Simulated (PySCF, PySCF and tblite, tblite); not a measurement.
# 3-pentyn-1-ol (C₅H₈O): conformers and averaged spectra, part 3 of 4

PySCF and tblite. Atoms count from 0.

## 17. Shieldings, conformer 5: PBE0/pcSseg-1 in chloroform

The job: settings as JSON, then the geometry in Å.

```
{"job": {"xc": "PBE0", "basis": "pcSseg-1", "solvent": "chloroform", "kind": "nmr", "pop": false}, "charge": 0, "multiplicity": 1}
C     -2.696047     0.970592    -0.325553
C     -1.489072     0.197549    -0.080362
C     -0.479814    -0.444960     0.113172
C      0.735197    -1.210855     0.365258
C      1.964167    -0.353858     0.631368
O      2.270606     0.365261    -0.528836
H     -2.470307     2.046165    -0.399665
H     -3.179288     0.666766    -1.267665
H     -3.430754     0.838278     0.484486
H      0.950150    -1.860618    -0.500603
H      0.579898    -1.879581     1.229268
H      1.755774     0.313742     1.490324
H      2.795014    -1.025514     0.930805
H      2.935392     1.024847    -0.312847
```

Standard output:

```text
coarse grid: 11480 points
cycle   1  E = -270.0277783357  dE =  6.638e-01  |g| = 6.356e-01  |ddm| = 3.714e+00
cycle   2  E = -269.9893983942  dE =  3.838e-02  |g| = 8.064e-01  |ddm| = 1.213e+00
cycle   3  E = -270.1066034774  dE = -1.172e-01  |g| = 7.617e-02  |ddm| = 6.919e-01
cycle   4  E = -270.1076660182  dE = -1.063e-03  |g| = 2.204e-02  |ddm| = 8.587e-02
cycle   5  E = -270.1077859999  dE = -1.200e-04  |g| = 4.764e-03  |ddm| = 2.792e-02
cycle   6  E = -270.1077877524  dE = -1.753e-06  |g| = 3.867e-03  |ddm| = 5.888e-03
cycle   7  E = -270.1077913524  dE = -3.600e-06  |g| = 3.567e-04  |ddm| = 2.856e-03
final grid: 110224 points
cycle   8  E = -270.1550503482  dE = -2.580e-05  |g| = 8.646e-03  |ddm| = 3.979e-02
cycle   9  E = -270.1550428996  dE =  7.449e-06  |g| = 1.086e-02  |ddm| = 1.493e-02
cycle  10  E = -270.1550661444  dE = -2.324e-05  |g| = 1.120e-03  |ddm| = 7.728e-03
cycle  11  E = -270.1550664060  dE = -2.616e-07  |g| = 2.726e-04  |ddm| = 1.012e-03
cycle  12  E = -270.1550664178  dE = -1.182e-08  |g| = 1.643e-04  |ddm| = 3.078e-04
cycle  13  E = -270.1550664241  dE = -6.312e-09  |g| = 2.089e-05  |ddm| = 1.272e-04
cycle  14  E = -270.1550664242  dE = -9.624e-11  |g| = 5.652e-06  |ddm| = 2.463e-05
converged SCF energy = -270.1550664242

GIAO shielding tensors (ppm)
atom      isotropic    diamagn.    paramagn.     s11        s22        s33       span
  0 C      180.588     252.871     -72.284    172.428    172.832    196.502     24.074
  1 C      102.455     265.440    -162.985     15.361     21.272    270.733    255.372
  2 C       99.914     262.645    -162.731      9.141     16.372    274.230    265.089
  3 C      161.209     250.356     -89.147    149.236    160.968    173.421     24.185
  4 C      119.741     242.126    -122.384     99.519    107.935    151.770     52.250
  5 O      310.083     390.894     -80.810    262.510    288.659    379.081    116.571
  6 H       29.290      29.679      -0.389     24.105     27.704     36.063     11.957
  7 H       29.285      27.776       1.509     24.226     27.389     36.240     12.014
  8 H       29.357      27.192       2.165     24.262     27.374     36.434     12.172
  9 H       28.736      29.110      -0.374     24.167     27.640     34.400     10.233
 10 H       29.054      28.696       0.358     23.656     28.096     35.410     11.754
 11 H       27.491      29.805      -2.314     23.649     26.850     31.974      8.325
 12 H       27.493      27.440       0.054     22.600     27.074     32.807     10.207
 13 H       30.431      30.555      -0.123     20.864     26.028     44.401     23.537
```

Run time: 16 s. Hardware: 1 thread of Intel Xeon, shared host; peak memory 0.85 GiB.

In short: HOMO -7.20 eV, LUMO 1.20 eV; dipole 1.88 D.

## 18. Single-point energy, conformer 5: PBE0/def2-TZVP in chloroform

Changed since step 17:

```diff
@@ -1,2 +1,2 @@
-{"job": {"xc": "PBE0", "basis": "pcSseg-1", "solvent": "chloroform", "kind": "nmr", "pop": false}, "charge": 0, "multiplicity": 1}
+{"job": {"xc": "PBE0", "basis": "def2-TZVP", "solvent": "chloroform", "kind": "sp"}, "charge": 0, "multiplicity": 1}
 C     -2.696047     0.970592    -0.325553
```

Standard output:

```text
coarse grid: 11480 points
cycle   1  E = -270.2147794708  dE =  6.555e-01  |g| = 6.621e-01  |ddm| = 2.958e+00
cycle   2  E = -270.1548210286  dE =  5.996e-02  |g| = 8.920e-01  |ddm| = 2.433e+00
cycle   3  E = -270.2996798334  dE = -1.449e-01  |g| = 9.010e-02  |ddm| = 1.722e+00
cycle   4  E = -270.3011188139  dE = -1.439e-03  |g| = 2.837e-02  |ddm| = 1.206e-01
cycle   5  E = -270.3013102607  dE = -1.914e-04  |g| = 7.182e-03  |ddm| = 3.715e-02
cycle   6  E = -270.3013156653  dE = -5.405e-06  |g| = 5.381e-03  |ddm| = 1.027e-02
cycle   7  E = -270.3013226298  dE = -6.964e-06  |g| = 3.150e-04  |ddm| = 4.106e-03
final grid: 110224 points
cycle   8  E = -270.2896661744  dE = -5.652e-05  |g| = 8.309e-03  |ddm| = 1.234e-01
cycle   9  E = -270.2896597632  dE =  6.411e-06  |g| = 1.023e-02  |ddm| = 1.654e-02
cycle  10  E = -270.2896802616  dE = -2.050e-05  |g| = 1.209e-03  |ddm| = 1.057e-02
cycle  11  E = -270.2896805295  dE = -2.678e-07  |g| = 3.112e-04  |ddm| = 1.633e-03
cycle  12  E = -270.2896805415  dE = -1.201e-08  |g| = 2.119e-04  |ddm| = 3.252e-04
cycle  13  E = -270.2896805521  dE = -1.066e-08  |g| = 3.024e-05  |ddm| = 1.603e-04
cycle  14  E = -270.2896805523  dE = -1.863e-10  |g| = 8.473e-06  |ddm| = 3.760e-05
converged SCF energy = -270.2896805523
```

Wall time 14 s (1 thread of Intel Xeon, shared host); peak memory 0.92 GiB.

In short: HOMO -7.17 eV, LUMO 1.05 eV; dipole 1.82 D.

## 19. Couplings, conformer 1: B3LYP/pcJ-1

The job: settings as JSON, then the geometry in Å.

```
{"job": {"xc": "B3LYP", "basis": "pcJ-1", "kind": "j"}, "charge": 0, "multiplicity": 1}
C      2.909240    -0.352104    -0.403196
C      1.672456    -0.382733     0.361728
C      0.655889    -0.411807     1.024254
C     -0.616140    -0.431067     1.739175
C     -1.797864    -0.437370     0.765006
O     -1.776292     0.657053    -0.098995
H      2.759742    -0.744743    -1.421112
H      3.299121     0.673889    -0.492836
H      3.686712    -0.965164     0.078778
H     -0.686880     0.458989     2.387167
H     -0.669014    -1.314365     2.398229
H     -1.802680    -1.401227     0.216555
H     -2.738364    -0.383576     1.335532
H     -0.907725     0.664830    -0.521518
```

Standard output:

```text
coarse grid: 11480 points
cycle   1  E = -270.3633493166  dE =  6.121e-01  |g| = 7.207e-01  |ddm| = 3.159e+00
cycle   2  E = -270.2762316682  dE =  8.712e-02  |g| = 1.017e+00  |ddm| = 1.458e+00
cycle   3  E = -270.4608236527  dE = -1.846e-01  |g| = 1.121e-01  |ddm| = 9.517e-01
cycle   4  E = -270.4629569613  dE = -2.133e-03  |g| = 4.349e-02  |ddm| = 1.230e-01
cycle   5  E = -270.4632944248  dE = -3.375e-04  |g| = 2.354e-02  |ddm| = 5.062e-02
cycle   6  E = -270.4634141005  dE = -1.197e-04  |g| = 7.296e-03  |ddm| = 1.966e-02
cycle   7  E = -270.4634269654  dE = -1.286e-05  |g| = 5.500e-04  |ddm| = 5.920e-03
cycle   8  E = -270.4634270277  dE = -6.225e-08  |g| = 1.856e-04  |ddm| = 7.120e-04
final grid: 110224 points
cycle   9  E = -270.5241536128  dE = -1.263e-04  |g| = 5.776e-03  |ddm| = 2.374e-02
cycle  10  E = -270.5241505215  dE =  3.091e-06  |g| = 6.688e-03  |ddm| = 8.603e-03
cycle  11  E = -270.5241602048  dE = -9.683e-06  |g| = 9.619e-04  |ddm| = 4.883e-03
cycle  12  E = -270.5241602747  dE = -6.984e-08  |g| = 6.850e-04  |ddm| = 1.075e-03
cycle  13  E = -270.5241603618  dE = -8.716e-08  |g| = 2.198e-04  |ddm| = 5.545e-04
cycle  14  E = -270.5241603733  dE = -1.141e-08  |g| = 2.775e-05  |ddm| = 1.590e-04
cycle  15  E = -270.5241603734  dE = -1.459e-10  |g| = 9.841e-06  |ddm| = 2.887e-05
converged SCF energy = -270.5241603734

Indirect spin-spin couplings (Hz)
  i      j    bonds     total        FC       PSO       DSO        SD
  0 C    1 C    1     77.554    79.019    -1.634     0.169         -
  0 C    2 C    2     12.695    13.031    -0.205    -0.131         -
  0 C    3 C    3      1.363     1.390     0.037    -0.064         -
  0 C    4 C    4     -0.952    -0.942     0.027    -0.037         -
  0 C    6 H    1    137.440   135.715     1.187     0.537         -
  0 C    7 H    1    138.143   136.434     1.173     0.536         -
  0 C    8 H    1    137.759   136.049     1.176     0.534         -
  0 C    9 H    4     -1.787    -1.769     0.206    -0.225         -
  0 C   10 H    4     -1.796    -1.778     0.211    -0.229         -
  1 C    2 C    1    194.902   187.020     7.725     0.158         -
  1 C    3 C    2     10.853    11.182    -0.215    -0.114         -
  1 C    4 C    3      1.974     2.102    -0.086    -0.043         -
  1 C    6 H    2    -10.486   -10.380     0.096    -0.202         -
  1 C    7 H    2    -10.594   -10.481     0.092    -0.205         -
  1 C    8 H    2    -10.878   -10.784     0.109    -0.203         -
  1 C    9 H    3      4.879     4.538     0.707    -0.367         -
  1 C   10 H    3      4.851     4.525     0.706    -0.380         -
  1 C   11 H    4     -0.305    -0.219     0.010    -0.096         -
  1 C   12 H    4      1.593     1.535     0.432    -0.375         -
  1 C   13 H    5     -0.369    -0.173    -0.592     0.396         -
  2 C    3 C    1     75.035    76.587    -1.778     0.227         -
  2 C    4 C    2     -4.596    -4.560    -0.077     0.041         -
  2 C    5 O    3     -0.673    -0.725     0.059    -0.007         -
  2 C    6 H    3      5.803     5.502     0.687    -0.386         -
  2 C    7 H    3      5.269     4.983     0.667    -0.381         -
  2 C    8 H    3      4.889     4.621     0.643    -0.375         -
  2 C    9 H    2     -9.725    -9.609    -0.046    -0.071         -
  2 C   10 H    2    -10.855   -10.732    -0.027    -0.096         -
  2 C   11 H    3      3.461     3.378     0.005     0.078         -
  2 C   12 H    3     11.571    11.563     0.417    -0.408         -
  3 C    4 C    1     34.764    35.017    -0.481     0.228         -
  3 C    5 O    2     -0.119    -0.537     0.407     0.012         -
  3 C    6 H    4     -1.742    -1.718     0.187    -0.211         -
  3 C    7 H    4     -1.792    -1.771     0.185    -0.207         -
  3 C    8 H    4     -1.822    -1.801     0.184    -0.205         -
  3 C    9 H    1    138.241   136.584     0.799     0.859         -
  3 C   10 H    1    135.138   133.411     0.895     0.832         -
  3 C   11 H    2      0.545     0.632     0.009    -0.096         -
  3 C   12 H    2     -0.938    -0.848     0.021    -0.111         -
  3 C   13 H    3      1.959     1.913    -0.024     0.069         -
  4 C    5 O    1     21.242    21.450    -0.112    -0.096         -
  4 C    6 H    5      3.138     3.159     0.062    -0.083         -
  4 C    7 H    5      0.447     0.472     0.132    -0.157         -
  4 C    8 H    5      2.368     2.389     0.156    -0.177         -
  4 C    9 H    2     -6.350    -6.324     0.053    -0.079         -
  4 C   10 H    2     -1.171    -1.200     0.109    -0.080         -
  4 C   11 H    1    146.848   145.801     0.090     0.956         -
  4 C   12 H    1    149.893   148.883     0.083     0.927         -
  4 C   13 H    2     -3.379    -3.454     0.573    -0.498         -
  5 O    6 H    6     -0.205    -0.189    -0.043     0.028         -
  5 O    9 H    3     -0.471    -0.422    -0.093     0.045         -
  5 O   10 H    3     -2.858    -3.059    -0.090     0.290         -
  5 O   11 H    2     -3.197    -2.788    -0.612     0.203         -
  5 O   12 H    2    -15.182   -14.611    -0.701     0.130         -
  5 O   13 H    1    -71.987   -59.931   -11.703    -0.353         -
  6 H    7 H    2    -17.754   -17.808     2.802    -2.748         -
  6 H    8 H    2    -18.238   -18.287     2.787    -2.738         -
  6 H    9 H    5      4.045     4.136     0.909    -1.000         -
  6 H   10 H    5      0.786     0.875     0.739    -0.828         -
  6 H   11 H    6     -0.260    -0.208    -0.064     0.012         -
  6 H   12 H    6      0.285     0.363     0.730    -0.807         -
  7 H    8 H    2    -17.935   -17.984     2.803    -2.754         -
  7 H    9 H    5      5.990     6.074     0.423    -0.507         -
  7 H   10 H    5      4.284     4.374     0.898    -0.988         -
  7 H   11 H    6     -0.162    -0.084     0.575    -0.653         -
  8 H    9 H    5      0.856     0.939     0.714    -0.797         -
  8 H   10 H    5      5.950     6.031     0.441    -0.522         -
  8 H   11 H    6     -0.221    -0.154     0.433    -0.500         -
  9 H   10 H    2    -18.433   -18.563     2.241    -2.111         -
  9 H   11 H    3     13.491    13.595     2.669    -2.773         -
  9 H   12 H    3      5.942     5.994     0.133    -0.185         -
  9 H   13 H    4     -0.384    -0.210     0.510    -0.684         -
 10 H   11 H    3      2.423     2.459     0.128    -0.164         -
 10 H   12 H    3      2.003     2.069     0.337    -0.403         -
 10 H   13 H    4     -0.727    -0.587     1.758    -1.897         -
 11 H   12 H    2    -11.941   -11.978     2.068    -2.031         -
 11 H   13 H    3      0.628     0.822     0.915    -1.109         -
 12 H   13 H    3     17.469    17.576     4.429    -4.536         -
```

Wall time 34 s (1 thread of Intel Xeon, shared host); peak memory 1.1 GiB.

In short: HOMO -7.10 eV, LUMO 0.76 eV; dipole 1.90 D.

## 20. Couplings, conformer 2: B3LYP/pcJ-1

The job: settings as JSON, then the geometry in Å.

```
{"job": {"xc": "B3LYP", "basis": "pcJ-1", "kind": "j"}, "charge": 0, "multiplicity": 1}
C      3.128613     0.221799    -0.470960
C      1.712752     0.457568    -0.237732
C      0.535021     0.670075    -0.042427
C     -0.888409     0.872879     0.189216
C     -1.695037    -0.428515     0.162173
O     -3.063936    -0.206836     0.342610
H      3.330247    -0.845177    -0.654884
H      3.487619     0.784833    -1.346792
H      3.732884     0.530966     0.396386
H     -1.309052     1.557048    -0.567021
H     -1.036653     1.367801     1.166840
H     -1.575351    -0.906546    -0.822020
H     -1.278045    -1.132312     0.909051
H     -3.200043     0.121348     1.237258
```

Standard output:

```text
coarse grid: 11480 points
cycle   1  E = -270.3619098809  dE =  6.066e-01  |g| = 7.201e-01  |ddm| = 3.181e+00
cycle   2  E = -270.2839519707  dE =  7.796e-02  |g| = 9.953e-01  |ddm| = 1.597e+00
cycle   3  E = -270.4595571050  dE = -1.756e-01  |g| = 1.146e-01  |ddm| = 1.042e+00
cycle   4  E = -270.4616894773  dE = -2.132e-03  |g| = 4.907e-02  |ddm| = 1.381e-01
cycle   5  E = -270.4620837969  dE = -3.943e-04  |g| = 2.890e-02  |ddm| = 5.413e-02
cycle   6  E = -270.4622799981  dE = -1.962e-04  |g| = 5.086e-03  |ddm| = 2.143e-02
cycle   7  E = -270.4622861412  dE = -6.143e-06  |g| = 3.541e-04  |ddm| = 4.274e-03
final grid: 110224 points
cycle   8  E = -270.5225767502  dE = -1.254e-04  |g| = 5.763e-03  |ddm| = 1.834e-02
cycle   9  E = -270.5225740795  dE =  2.671e-06  |g| = 6.438e-03  |ddm| = 8.987e-03
cycle  10  E = -270.5225835641  dE = -9.485e-06  |g| = 7.808e-04  |ddm| = 5.128e-03
cycle  11  E = -270.5225836184  dE = -5.429e-08  |g| = 5.642e-04  |ddm| = 1.027e-03
cycle  12  E = -270.5225836727  dE = -5.431e-08  |g| = 4.760e-05  |ddm| = 4.264e-04
cycle  13  E = -270.5225836732  dE = -5.063e-10  |g| = 1.397e-05  |ddm| = 6.169e-05
converged SCF energy = -270.5225836732

Indirect spin-spin couplings (Hz)
  i      j    bonds     total        FC       PSO       DSO        SD
  0 C    1 C    1     78.284    79.746    -1.629     0.166         -
  0 C    2 C    2     13.171    13.494    -0.188    -0.135         -
  0 C    3 C    3      1.386     1.410     0.039    -0.063         -
  0 C    4 C    4     -1.232    -1.228     0.023    -0.026         -
  0 C    6 H    1    137.267   135.541     1.195     0.532         -
  0 C    7 H    1    137.589   135.871     1.188     0.530         -
  0 C    8 H    1    137.475   135.752     1.192     0.531         -
  0 C    9 H    4     -1.872    -1.854     0.203    -0.222         -
  0 C   10 H    4     -1.846    -1.828     0.201    -0.219         -
  1 C    2 C    1    199.744   191.558     8.035     0.151         -
  1 C    3 C    2     11.414    11.724    -0.194    -0.116         -
  1 C    4 C    3      2.899     3.005    -0.072    -0.033         -
  1 C    5 O    4     -0.192    -0.177    -0.050     0.035         -
  1 C    6 H    2    -10.651   -10.549     0.109    -0.212         -
  1 C    7 H    2    -10.840   -10.737     0.111    -0.214         -
  1 C    8 H    2    -10.780   -10.676     0.110    -0.214         -
  1 C    9 H    3      4.988     4.657     0.703    -0.372         -
  1 C   10 H    3      4.832     4.500     0.698    -0.367         -
  1 C   11 H    4     -0.276    -0.223     0.017    -0.070         -
  1 C   12 H    4     -0.270    -0.211     0.001    -0.060         -
  2 C    3 C    1     75.470    76.976    -1.725     0.220         -
  2 C    4 C    2     -0.815    -0.840    -0.017     0.042         -
  2 C    5 O    3     -1.942    -2.054     0.075     0.037         -
  2 C    6 H    3      5.597     5.301     0.692    -0.395         -
  2 C    7 H    3      5.108     4.824     0.674    -0.390         -
  2 C    8 H    3      5.164     4.879     0.676    -0.391         -
  2 C    9 H    2    -10.708   -10.606     0.002    -0.104         -
  2 C   10 H    2    -11.243   -11.139    -0.018    -0.085         -
  2 C   11 H    3      1.606     1.537    -0.042     0.111         -
  2 C   12 H    3      1.183     1.109    -0.054     0.128         -
  2 C   13 H    4     -0.599    -0.587     0.230    -0.242         -
  3 C    4 C    1     36.893    37.198    -0.533     0.228         -
  3 C    5 O    2     -0.832    -1.435     0.593     0.010         -
  3 C    6 H    4     -1.795    -1.774     0.185    -0.205         -
  3 C    7 H    4     -1.872    -1.853     0.183    -0.202         -
  3 C    8 H    4     -1.840    -1.820     0.183    -0.202         -
  3 C    9 H    1    139.029   137.399     0.766     0.863         -
  3 C   10 H    1    132.856   131.052     0.932     0.873         -
  3 C   11 H    2     -2.231    -2.171     0.042    -0.102         -
  3 C   12 H    2      0.669     0.746     0.027    -0.103         -
  3 C   13 H    3      0.008    -0.057     0.113    -0.047         -
  4 C    5 O    1     20.948    21.412    -0.372    -0.092         -
  4 C    6 H    5      4.734     4.736     0.032    -0.033         -
  4 C    7 H    5      1.613     1.620     0.123    -0.130         -
  4 C    8 H    5      1.406     1.412     0.120    -0.126         -
  4 C    9 H    2     -6.975    -6.960     0.055    -0.071         -
  4 C   10 H    2     -6.554    -6.535     0.060    -0.079         -
  4 C   11 H    1    152.210   151.264     0.002     0.943         -
  4 C   12 H    1    146.260   145.224     0.087     0.949         -
  4 C   13 H    2     -3.209    -3.236     0.616    -0.589         -
  5 O    9 H    3     -0.358    -0.410     0.035     0.017         -
  5 O   10 H    3     -1.414    -1.262    -0.207     0.054         -
  5 O   11 H    2    -15.786   -15.191    -0.722     0.127         -
  5 O   12 H    2     -2.090    -1.710    -0.600     0.220         -
  5 O   13 H    1    -70.699   -57.665   -12.722    -0.312         -
  6 H    7 H    2    -18.011   -18.061     2.806    -2.756         -
  6 H    8 H    2    -17.969   -18.019     2.807    -2.757         -
  6 H    9 H    5      1.979     2.067     0.806    -0.893         -
  6 H   10 H    5      2.291     2.379     0.816    -0.905         -
  6 H   11 H    6     -0.261    -0.224    -0.089     0.053         -
  6 H   12 H    6     -0.240    -0.205    -0.099     0.064         -
  7 H    8 H    2    -17.781   -17.830     2.814    -2.765         -
  7 H    9 H    5      6.905     6.984     0.393    -0.473         -
  7 H   10 H    5      2.039     2.124     0.782    -0.867         -
  7 H   11 H    6     -0.168    -0.116     0.269    -0.321         -
  7 H   12 H    6     -0.193    -0.132     0.567    -0.629         -
  8 H    9 H    5      2.418     2.503     0.803    -0.889         -
  8 H   10 H    5      6.766     6.845     0.383    -0.462         -
  8 H   11 H    6     -0.201    -0.139     0.565    -0.627         -
  8 H   12 H    6     -0.151    -0.099     0.241    -0.292         -
  9 H   10 H    2    -17.857   -18.018     2.075    -1.914         -
  9 H   11 H    3      5.772     5.822     0.289    -0.339         -
  9 H   12 H    3     13.263    13.364     2.698    -2.800         -
  9 H   13 H    4     -0.347    -0.175     0.819    -0.991         -
 10 H   11 H    3     14.028    14.135     2.703    -2.810         -
 10 H   12 H    3      5.536     5.600     0.378    -0.442         -
 11 H   12 H    2    -13.364   -13.418     1.964    -1.909         -
 11 H   13 H    3     17.904    18.020     4.512    -4.628         -
 12 H   13 H    3      2.903     3.083     0.671    -0.851         -
```

Wall time 34 s (1 thread of Intel Xeon, shared host); peak memory 1.1 GiB.

Key values: HOMO -6.96 eV, LUMO 0.76 eV; dipole 1.72 D.

[end of part 3 of 4]
